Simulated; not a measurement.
# Thallium, hcp: B3LYP at the BLYP geometry

How do the levels change when part of the exchange is made exact, and what does it cost? Spin polarisation is left out. The cell comes from an earlier BLYP relaxation. Exact exchange is dear, so the k-mesh is coarse, and BLYP is run on the same mesh for comparison.

Program: an electronic-structure code. Level of theory: DFT, plane waves (420 eV) with PBE-made PAW files, scalar-relativistic; functionals as named at each step. These are calculated values, not measurements.

### Step 1. The starting structure

The structure is hexagonal, space group P6_3/mmc (No. 194). The conventional cell has a = 3.778 Å, b = 3.778 Å, c = 5.761 Å, α = 90.00°, β = 90.00°, γ = 120.00°. Tl (site symmetry -6m2) is surrounded by 12 Tl at 3.61 to 3.78 Å.

Coordinates:

```cif
data_structure
_symmetry_space_group_name_H-M 'P6_3/mmc'
_symmetry_Int_Tables_number 194
_cell_length_a 3.7783
_cell_length_b 3.7783
_cell_length_c 5.7608
_cell_angle_alpha 90.000
_cell_angle_beta 90.000
_cell_angle_gamma 120.000
_cell_volume 71.22
loop_
_atom_site_label
_atom_site_type_symbol
_atom_site_symmetry_multiplicity
_atom_site_Wyckoff_symbol
_atom_site_fract_x
_atom_site_fract_y
_atom_site_fract_z
_atom_site_occupancy
Tl1 Tl 2 c 0.33333 0.66667 0.25000 1
```

### Step 2. BLYP, coarse mesh

The run with BLYP.

The input, input.yaml:

```yaml
crystal:
  lattice:
    - [3.7782712642, 0.0, 0.0]
    - [-1.8891356321, 3.2720788972, 0.0]
    - [0.0, 0.0, 5.7607701755]
  atoms:
    - { symbol: Tl, position: [0.3333333333, 0.6666666667, 0.25] }
    - { symbol: Tl, position: [0.6666666667, 0.3333333333, 0.75] }
hamiltonian:
  xc: blyp
  pseudopotentials:
    kind: paw
    paw:
      Tl: "pseudopotentials/Tl.paw"
basis:
  ecutwfc: 420
  fft_grid_basis: typed
kpoints:
  mp_grid: { grid: [5, 5, 3], shift: [0, 0, 0] }
magnetization:
  spin_polarized: false
scf:
  occupations: { method: fermi_dirac, width: 0.1 }
```

Standard output, cut to the lines that bear on the results:

```text
Warning: RAYON_NUM_THREADS=4 ignored (pool sized by the plan → 4); use --threads N
[...]
Pseudopotentials: kind: paw
Pseudopotential: Tl, paw, valence charge 13, recommended cutoff 420 eV (normal), <dir>
Functional definition: BLYP
[...]
Crystal: 2 atoms, lattice volume = 71.219 Å³
Basis set: ecut = 420 eV, 1399 PW (Γ), exchange–correlation on 54×54×80 points (8 copies of the dense FFT grid, shifted against one another)
Bands: 17, of which v1, the nominal top of the filled ones, is band 13 counted from 1 (12 counted from 0)
Symmetry: 24 space group operations
Space group: P63/mmc (ITA 194), of the structure as read, at distance tolerance 4.1e-5 Å
k-points: 10 of 75
[...]
SCF iter   1: F=—  HF=-22944.105018 eV  |F-HF|=—  |Δ(HF+E_count)|=         —  Δρ=5.25e-3  dr2=1.45e-2  ethr=1.77e-3  ⟨swp⟩=6.2  Hψ=834  notcnv=0
[...]
SCF iter   7: F=-22944.105258 eV  HF=-22944.105258 eV  |F-HF|=7.19e-9  |Δ(HF+E_count)|=   7.59e-7  Δρ=6.93e-6  dr2=4.16e-8  ethr=3.85e-10  ⟨swp⟩=1.0  Hψ=425  notcnv=0
[...]
SCF converged after 7 iterations
Free energy (F): -22944.105258 eV
[...]
E sigma→0 (E₀):  -22944.080352 eV
Entropy (-TS):   -0.049812 eV (-24.906 meV/atom)
Fermi energy:    8.137738 eV
[...]
```

It took 0.35 s on 4 threads of an x86-64 CPU, shared host; peak memory 0.46 GiB.

### Step 3. B3LYP, coarse mesh

The run with B3LYP.

Changes to input.yaml since step 2:

```diff
@@ -9,3 +9,3 @@
 hamiltonian:
-  xc: blyp
+  xc: b3lyp
   pseudopotentials:
```

Standard output, cut to the lines that bear on the results:

```text
Warning: RAYON_NUM_THREADS=4 ignored (pool sized by the plan → 4); use --threads N
[...]
Pseudopotentials: kind: paw
Pseudopotential: Tl, paw, valence charge 13, recommended cutoff 420 eV (normal), <dir>
Functional definition: B3LYP
[...]
Crystal: 2 atoms, lattice volume = 71.219 Å³
Basis set: ecut = 420 eV, 1399 PW (Γ), exchange–correlation on 54×54×80 points (8 copies of the dense FFT grid, shifted against one another)
Bands: 17, of which v1, the nominal top of the filled ones, is band 13 counted from 1 (12 counted from 0)
Symmetry: 24 space group operations
Space group: P63/mmc (ITA 194), of the structure as read, at distance tolerance 4.1e-5 Å
k-points: 10 of 75
[...]
SCF iter   1: F=—  HF=-22917.452145 eV  |F-HF|=—  |Δ(HF+E_count)|=         —  Δρ=4.15e-3  dr2=1.07e-2  ethr=1.77e-3  ⟨swp⟩=6.2  Hψ=694  notcnv=0
[...]
Frozen-core exchange: fock
[...]
hybrid outer 2: dexx = +2.379e-7 eV, tail = 1.96e-7 eV, Δε = 1.05e-3 eV (about 1.81e-4 eV left of the loop's levels)
hybrid SCF converged: 2 outer / 7 inner (+8 warm-up), last move |dexx| = 2.38e-7 eV, tail = 1.96e-7 eV
Stability not checked: this state was not tested for a lower state beside it, because the functional holds exact exchange (a hybrid, or Hartree-Fock), whose exchange loop this test does not read (fock_operator; see scf.lower_state_search)
Free energy (F): -22918.408654 eV
Frozen-core exchange: fock
[...]
E sigma→0 (E₀):  -22918.392716 eV
Entropy (-TS):   -0.031875 eV (-15.938 meV/atom)
Fermi energy:    7.849513 eV
[...]
--- Band table (eV; the first three rows and the last of 10) ---
  k-point 0: bands = ["-5.4894", "-5.3762", "-5.3593", "-5.3593", "-5.3572", "-5.3572", "-5.3252", "-5.3252", "-5.1160", "-5.1160", "-2.2100", "2.1139", "5.5414", "14.5834", "14.5834"]
[...]
  guard bands above this table: 2 of the run's 17 bands. The solve was not asked for them (output.publish_guard_bands: true or output.eigenvalues: true publishes all)
```

Run time: 4.7 s. Hardware: 4 threads of an x86-64 CPU, shared host; peak memory 1.1 GiB.

### Step 4. Side by side

| functional | gap on the mesh | Fermi energy (eV) | SCF cycles | exchange loops | CPU time |
| --- | --- | --- | --- | --- | --- |
| BLYP | none (levels filled in part) | 8.138 | 7 | - | 0.6 s |
| B3LYP | none (levels filled in part) | 7.850 | 15 | 2 | 11 s |

### Step 5. Summary of results

| quantity | value |
| --- | --- |
| BLYP: gap | none (levels filled in part) |
| B3LYP: gap | none (levels filled in part) |
| B3LYP: SCF cycles, exchange loops | 15, 2 |
| B3LYP: CPU time over that of BLYP | 19 |

**Reading.** Neither BLYP nor B3LYP shows a clean gap on this mesh. The hybrid took 19 times as much CPU time as BLYP on the same settings. B3LYP needed 2 outer loops of the exchange operator. The cell taken over is 27 % larger than the measured one (28.04 Å³/atom, COD), which weighs on all values here. The total energies in the logs cannot be compared from one functional to another.
